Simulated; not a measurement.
## Structure relaxation of Ti3Ru

Level of theory: DFT PBE, scalar-relativistic, plane waves, PAW. Cutoff 420 eV, Γ-centred k mesh, Gaussian smearing, no spin polarisation in the final step.

The start puts Ti3Ru on the Cu3Au (L1_2) structure type (Pm-3m, No. 221), with Ru in place of Au, Ti in place of Cu, at a guessed volume.

```yaml
crystal:
  lattice:
    - [3.80931, 0.00000, 0.00000]
    - [0.00000, 3.80931, 0.00000]
    - [0.00000, 0.00000, 3.80931]
  atoms:
    - { symbol: Ti, position: [0.00000, 0.50000, 0.50000] }
    - { symbol: Ti, position: [0.50000, 0.00000, 0.50000] }
    - { symbol: Ti, position: [0.50000, 0.50000, 0.00000] }
    - { symbol: Ru, position: [0.00000, 0.00000, 0.00000] }
```

Cell and atoms relax at zero pressure; the relaxation can't lower the symmetry of the start. After a coarse first stage the cell is made exact in the group found at 0.06 Å.

Energies over the elements count from the elements' standard structures at the same level, with no empirical corrections.

Problem. Describe the relaxed structure.

Solution. It keeps Pm-3m (No. 221). The result has the Cu3Au (L1_2) structure. Conventional cell: a = 4.004 Å. Around Ti lie 4 Ru at 2.83 Å and 8 Ti at 2.83 Å; Ru has 12 Ti at 2.83 Å.

Space group Pm-3m (No. 221). a = 4.004 Å, b = 4.004 Å, c = 4.004 Å, α = 90.00°, β = 90.00°, γ = 90.00°
```json
{"atom": "Ti", "site": "3c", "symmetry": "4/mm.m", "x": "0.0000", "y": "0.5000", "z": "0.5000"}
{"atom": "Ru", "site": "1a", "symmetry": "m-3m", "x": "0.0000", "y": "0.0000", "z": "0.0000"}
```

Problem. What are its volume, energy, density and gap?

Solution. The volume per atom is 16.05 Å³, the density is 6.33 g/cm³ and the energy over the elements is -0.13 eV/atom. The gap on the 12×12×12 mesh is 0 eV (a metal).

The final run used a 12×12×12 mesh on its 4-atom cell and 0.10 eV smearing. For metals, differences of a few meV/atom aren't resolved. Symmetry constrained the relaxation, so the result can be a saddle point.

Cost: 3 runs of about 0.8 core-minutes in all, on Arm Neoverse V1 (shared hosts).